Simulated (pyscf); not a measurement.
Elementary routes open to `[CH2]=[SiH2]` + `[ClH]` in the gas phase (singlet surface):
A. `[CH2]=[SiH][Cl]` + `[H][H]` (H–Si, Cl–H broken; Cl–Si, H–H formed)
B. `[CH3][SiH2][Cl]` (Cl–H broken; C–H, Cl–Si formed)

PySCF, gas phase, ωB97X-D3(BJ)/def2-SVP geometries.

Rank the routes by free-energy barrier at 900 K, lowest first, for ωB97M-D3(BJ)/def2-TZVP energies (ideal gas, 1 atm, RRHO with modes under 100 cm⁻¹ raised to 100, one conformer, R ln 2 for chiral ones without a mode under 150 cm⁻¹).

B (30.5 kcal/mol), A (55.1 kcal/mol)

Route B is the fastest of these, ahead of the next by 24.7 kcal/mol. The most stable products are those of B (ΔG = -46.2 kcal/mol), so kinetics and thermodynamics agree. At 298 K B is still the fastest. A: On the reactant side the descent ends in a complex, 4.7 kcal/mol under the separated species and 31.9 kcal/mol under the saddle at ωB97X-D3(BJ)/def2-TZVP. B: On the reactant side the descent ends in a complex, 4.7 kcal/mol under the separated species and 6.5 kcal/mol under the saddle at ωB97X-D3(BJ)/def2-TZVP. On the product side the descent stops short of the fully relaxed product (which has only one distinct conformer, the staggered one), 1.6 kcal/mol over its minimum and 84.1 kcal/mol under the saddle at ωB97X-D3(BJ)/def2-TZVP. Only these routes are compared; each barrier is that of the saddle found, and lower ones may exist.
